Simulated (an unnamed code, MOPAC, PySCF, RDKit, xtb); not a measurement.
Noncovalent pair: H2S (SMILES S) (first 3 atoms) with H2S (SMILES S); geometry from B3LYP-D3(BJ)/def2-TZVP, rigid monomers moved along the line of their centres of mass till S1···H5 is 3.12 Å.
(charge 0, multiplicity 1):
```xyz
6

S     -0.532    -0.170    -0.047
H      0.136     0.982    -0.224
H      0.512    -0.910    -0.455
S      1.242    -0.476     4.031
H      0.588    -0.384     2.856
H      0.161    -0.954     4.668
```

| level | interaction energy (kcal/mol) | minus MP2/CBS(aug-cc-pV(T+d)Z, aug-cc-pV(Q+d)Z) + ΔCCSD(T)/aug-cc-pV(T+d)Z | cost |
|---|---|---|---|
| MMFF94 | -0.84 | 0.68 | - |
| UFF | -0.43 | 1.09 | - |
| GFN-FF | -1.47 | 0.04 | - |
| PM6 | -0.93 | 0.58 | - |
| PM7 | -1.10 | 0.41 | - |
| HF/aug-cc-pV(D+d)Z | -0.54 | 0.97 | - |
| PBE-D3(BJ)/def2-TZVPPD | -1.93 | -0.42 | ×1 |
| PBE-D4/def2-TZVPPD | -1.91 | -0.40 | ×1 |
| r2SCAN-D3(BJ)/def2-TZVPPD | -1.54 | -0.03 | ×1 |
| r2SCAN-D4/def2-TZVPPD | -1.50 | 0.02 | ×1 |
| B3LYP/3-21G (no counterpoise) | -1.93 | -0.42 | - |
| PBE0-D4/def2-TZVPPD | -1.76 | -0.24 | ×1 |
| wB97X-V/def2-TZVPPD | -1.48 | 0.03 | ×3 |
| wB97M-V/def2-TZVPPD | -1.40 | 0.11 | ×3 |
| MP2/aug-cc-pV(T+d)Z | -1.56 | -0.05 | - |
| SCS-MP2/aug-cc-pV(D+d)Z | -1.19 | 0.32 | - |
| SCS-MP2/aug-cc-pV(Q+d)Z | -1.32 | 0.19 | - |
| CCSD(T)/aug-cc-pV(D+d)Z | -1.31 | 0.20 | ×4 |
| CCSD(T)/aug-cc-pV(T+d)Z | -1.43 | 0.08 | ×80 |
| MP2/CBS(aug-cc-pV(T+d)Z, aug-cc-pV(Q+d)Z) + ΔCCSD(T)/aug-cc-pV(T+d)Z | -1.51 | 0.00 | ×80 |

 The comparison column counts from a level with limits of its own.

The rows run from -1.93 (PBE-D3(BJ)/def2-TZVPPD) to -0.43 kcal/mol (UFF).

Counterpoise-corrected where a basis set is named; no monomer relaxation. Rows marked so take none. RDKit's UFF carries no charges.

Correlated levels freeze the cores. CBS(a, b) extrapolates the correlation energy as X⁻³ and adds the Hartree–Fock energy of set b. Rows in 3-21G carry no dispersion term and start afresh at each structure. The state that PM6, PM7 reach isn't checked; PM7 holds dispersion and hydrogen-bond terms.

The values were computed with the unnamed code with Gaussian orbitals; MOPAC for PM6, PM7 (differences of heats of formation); PySCF for 3-21G rows, the dispersion terms; RDKit for the force fields; xtb for the GFN methods. Each number belongs to the level named beside it.

Costs are rough ratios of core time to PBE/def2-TZVPPD (about 5 s over the structures, on one shared machine); a dash marks a level with no comparable run of its own.
